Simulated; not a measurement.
Relaxed structures of C2H3NS, closed shell (PBE0-D4/def2-TZVP; forces vanish, vibrations not checked; lower isomers may exist, and structures with a doubtful reference or unclear bonds are left out; Å). Program: an electronic-structure code. Basis: def2-TZVPP. Cores are frozen in the correlated methods.

Problem. Rank them by CCSD(T) energy, lowest first, and give each one's height above the lowest. Links in brackets join atoms within 1.22 times the sum of their covalent radii (1.1 for two metals). (An estimate is asked for; the value comes from the calculation.)
A.
C₂H₃NS (C1=NCS1)
```
7
angstrom
C -1.0045 0.4069 -0.3786
N -0.0186 0.9687 0.2099
C 0.7839 -0.2372 0.3136
S -0.5086 -1.2656 -0.5239
H -1.9305 0.8709 -0.7075
H 0.9651 -0.5520 1.3416
H 1.7130 -0.1916 -0.2551
```
B.
C₂H₃NS (CSC#N)
```
7
angstrom
C -0.8939 0.6524 -0.2690
N -1.2863 1.7291 -0.1195
C 1.2566 -0.8158 0.2920
S -0.3626 -0.9230 -0.5079
H 1.6938 -1.8093 0.1895
H 1.1450 -0.5708 1.3461
H 1.8837 -0.0849 -0.2142
```
C.
C₂H₃NS ([C][N][CH2][SH])
```
7
angstrom
C -1.0448 1.5062 0.0249
N -0.2809 0.6268 0.0802
C 0.6226 -0.4492 0.1601
S 0.0934 -1.9273 -0.7374
H -0.9312 -2.2264 0.0769
H 0.8024 -0.6881 1.2083
H 1.5724 -0.1572 -0.2915
```

Solution. The calculation gives: B (0.00 kcal/mol), A (18.44 kcal/mol), C (21.42 kcal/mol). Heights count from the lowest.

No T1 diagnostic of these runs exceeds 0.015.

For scale, one of the runs: CCSD(T)/def2-TZVPP, 177 basis functions, launched by `dft run in.yaml --threads 2 --pin off --events-out ev --progress --plain --max-ram 4352MiB`. The run took 42 s on 2 CPU threads of an Arm Neoverse V1 (shared host), with 1.6 GiB of host memory at its peak.
